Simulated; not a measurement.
# SF4 (sulfur tetrafluoride): wB97M-V/6-311+G(d,p)

What is the vertical ionisation energy of SF4 (sulfur tetrafluoride) at wB97M-V/6-311+G**? 

Program for the calculation: unnamed code.

37 further runs of the same task are left out: 37 set aside as unsound or not needed.

### 1 Starting point

The species is SF4 (5 atoms), meant as a singlet with charge 0. SMILES: `FS(F)(F)F`. The coordinates come from a PBE0-D4/def2-TZVP relaxation.

Bond lengths: F1–S2 1.553 Å, S2–F3 1.649 Å, S2–F4 1.649 Å, S2–F5 1.553 Å. Angles: F1–S2–F3 87.6°, F1–S2–F4 87.6°, F1–S2–F5 101.3°, F3–S2–F4 172.5°, F3–S2–F5 87.6°, F4–S2–F5 87.6°.

### 2 The energy at wB97M-V/6-311+G(d,p)

The input, molecule.yaml:

```yaml
crystal:
  periodic: [false, false, false]
  atoms:
    - {symbol: F, position_ang: [-0.561200, -0.228000, 1.172800]}
    - {symbol: S, position_ang: [0.064000, -0.357400, -0.243000]}
    - {symbol: F, position_ang: [1.536700, -0.462000, 0.491400]}
    - {symbol: F, position_ang: [-1.440100, -0.077300, -0.858200]}
    - {symbol: F, position_ang: [0.400600, 1.124600, -0.563100]}
basis:
  gaussian:
    orbitals: 6-311+G_st__st_-spherical.json
hamiltonian:
  xc: {name: wB97M-V}
output: {orbitals: {seedname: orbitals}}
accuracy: high
```

The basis set 6-311+G** is read from a file made from the Basis Set Exchange's data (not shown).

Command:

```sh
$ dft run molecule.yaml --threads 1 --pin off --max-ram 3480MiB --events-out events.jsonl --progress --plain --runs-dir runs
```

Output:

```text
Warning: RAYON_NUM_THREADS=1 ignored (pool sized by the plan → 1); use --threads N
Functional definition: wB97M-V
  name "wB97M-V"
  parameter omega = 0.3/bohr
  parameter cx = 0.15
  parameter cx01 = 1.007
  parameter cx10 = 0.259
  parameter css00 = 0.443
  parameter css04 = -1.437
  parameter css10 = -4.535
  parameter css20 = -3.390
  parameter css43 = 4.278
  parameter cos00 = 1.000
  parameter cos10 = 1.358
  parameter cos20 = 2.924
  parameter cos21 = -8.812
  parameter cos60 = -1.390
  parameter cos61 = 9.142
  parameter b = 6.0
  parameter c = 0.01
  gx(w, u) = 1 - cx + cx01*u + cx10*w
  gss(w, u) = css00 + css04*u^4 + css10*w + css20*w^2 + css43*w^4*u^3
  gos(w, u) = cos00 + cos10*w + (cos20 + cos21*u)*w^2 + (cos60 + cos61*u)*w^6
  exchange = spin_sum(e_x_unif_sr(omega)*gx(b97_w, b97_u_x)) + cx*exact_x_sr(omega) + exact_x_lr(omega)
  correlation = spin_sum(e_c_pw_mod_same_spin*gss(b97_w, b97_u_same))
      + integral(e_c_pw_mod_opposite_spin*gos(b97_w_opposite, b97_u_opposite)) + vv10(b, c)
2190 factors; integrals over basis functions are off by at most 5.3e-9 eV
354 factors; integrals over basis functions are off by at most 2.4e-9 eV
mean field evaluation 1: about -21694.3787 eV, gradient 6.4e1 eV
mean field evaluation 2: about -21693.0834 eV, gradient 7.7e1 eV
mean field evaluation 4: about -21700.6870 eV, gradient 2.2e0 eV
mean field evaluation 8: about -21700.8550 eV, gradient 1.0e-1 eV
mean field evaluation 16: about -21700.8551 eV, gradient 6.6e-5 eV
mean field -21700.85512803 eV, -797.4917165871 hartree, gradient 3.7e-8 eV, S^2 0.000000; 0 other end points of the search recorded, 0 dependent functions left out
reference -21700.85513513 eV, -797.4917168480 hartree; 26, 26 occupied and 92, 92 virtual orbitals, 2190 factors
Total energy: -21700.85513513 eV, -797.4917168480 hartree
```

Run time: 72 s. Hardware: 1 thread of Arm Neoverse V1, shared host; peak memory 0.68 GiB.

### 3 The doublet cation at the same level

The input, job.yaml:

```yaml
crystal:
  periodic: [false, false, false]
  atoms:
    - {symbol: F, position_ang: [-0.561200, -0.228000, 1.172800]}
    - {symbol: S, position_ang: [0.064000, -0.357400, -0.243000]}
    - {symbol: F, position_ang: [1.536700, -0.462000, 0.491400]}
    - {symbol: F, position_ang: [-1.440100, -0.077300, -0.858200]}
    - {symbol: F, position_ang: [0.400600, 1.124600, -0.563100]}
basis:
  gaussian:
    orbitals: 6-311+G_st__st_-spherical.json
output:
  orbitals: {seedname: orbitals}
hamiltonian:
  xc: {name: wB97M-V}
accuracy: high
magnetization:
  spin_polarized: true
  initial_magnetization: 1
total_charge: 1
```

The basis set 6-311+G** is read from a file made from the Basis Set Exchange's data (not shown).

Command:

```sh
$ dft run job.yaml --threads 1 --pin off --max-ram 3480MiB --events-out events.jsonl --progress --plain --runs-dir runs
```

Output, cut to the lines that bear on the results:

```text
Warning: RAYON_NUM_THREADS=1 ignored (pool sized by the plan → 1); use --threads N
[... 2 set-up lines as earlier in the session ...]
[...]
  gx(w, u) = 1 - cx + cx01*u + cx10*w
  gss(w, u) = css00 + css04*u^4 + css10*w + css20*w^2 + css43*w^4*u^3
  gos(w, u) = cos00 + cos10*w + (cos20 + cos21*u)*w^2 + (cos60 + cos61*u)*w^6
[...]
      + integral(e_c_pw_mod_opposite_spin*gos(b97_w_opposite, b97_u_opposite)) + vv10(b, c)
2190 factors; integrals over basis functions are off by at most 5.3e-9 eV
354 factors; integrals over basis functions are off by at most 2.4e-9 eV
[...]
mean field -21687.80116706 eV, -797.0119923698 hartree, gradient 7.7e-8 eV, S^2 0.760730; 0 other end points of the search recorded, 0 dependent functions left out
reference -21687.80117490 eV, -797.0119926581 hartree; 26, 25 occupied and 92, 93 virtual orbitals, 2190 factors
Total energy: -21687.80117490 eV, -797.0119926581 hartree
```

It took 2.3 min on 1 thread of Arm Neoverse V1, shared host; peak memory 1.1 GiB.

### 4 Summary of results

At wB97M-V/6-311+G**:

| quantity | value |
| --- | --- |
| singlet SF4: total energy | -797.49172 Eh |
| singlet SF4: HOMO energy | -12.59 eV |
| singlet SF4: LUMO energy | -0.25 eV |
| singlet SF4: HOMO–LUMO gap | 12.34 eV |
| doublet cation: total energy | -797.01199 Eh |
| doublet cation: HOMO energy (highest over α and β) | -21.81 eV |
| doublet cation: LUMO energy (lowest over α and β) | -13.52 eV |
| doublet cation: ⟨S²⟩ | 0.761 |
| vertical ionisation energy (to the doublet cation) | 13.054 eV |

In words: Removing an electron at fixed nuclei costs 13.05 eV (301 kcal/mol). −ε(HOMO) before ionisation, 12.59 eV, is 0.46 eV below this ionisation energy.
